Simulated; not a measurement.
Consider the isomerisation: `CC1=C(N)S1` → `CC1(S)C=N1`.

Gas-phase electronic energies from the program, PBE0-D4/def2-TZVP geometries. CCSD(T)/CBS is the MP2 limit (def2-TZVPP, def2-QZVPP) plus CCSD(T) − MP2 in def2-TZVPP, frozen cores. Functionals use def2-TZVPP. One conformer a species, not always the lowest.

```
             level  ΔE (kcal/mol)
              PBE0            0.9
SCS-MP2/def2-QZVPP           -3.1
     MP2/CBS(def2)           -0.8
    CCSD/CBS(def2)           -2.8
```

(1) What does CCSD(T)/CBS give? (Estimate.)

Largest T1 diagnostic among the species: 0.012.

Results:

(1) Computed: -2.7 kcal/mol. The listed levels differ from it by 3.6, -0.4, 1.9, -0.1 kcal/mol.

CCSD(T)/CBS has its own doubt, a few kJ/mol and more with outer-core shells, so smaller differences from it don't rank the levels.

Wall times of runs on species here: CCSD(T)/def2-TZVPP single point (2 runs), 74 s to 1.7 min each. They ran on 4 threads of Arm Neoverse V1 or Arm Neoverse V2. Shared hosts; development build.
